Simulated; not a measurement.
**Rock-salt MgSe**

Method: PBE (PAW).

Numerical settings: plane-wave cutoff 520 eV, 10×10×10 k mesh, Fermi–Dirac smearing 0.01 eV, scalar-relativistic PAW data made under PBE.

Cell (relaxed at this level):

```
CELL_PARAMETERS angstrom
      0.00000     2.75409     2.75409
      2.75409     0.00000     2.75409
      2.75409     2.75409     0.00000
ATOMIC_POSITIONS crystal
  Mg 0.00000 0.00000 0.00000
  Se 0.50000 0.50000 0.50000
```

For rock-salt MgSe, the bulk modulus is 60.6 GPa and the band gap comes out as 1.77 eV (indirect). The smallest direct gap on the k points sampled is 2.40 eV, the width of the whole s-p valence band is 12.78 eV and the pressure derivative B′ of the bulk modulus is 4.1.

Spin–orbit coupling is not included.

Computing time: about 24 core-seconds (a rough figure).
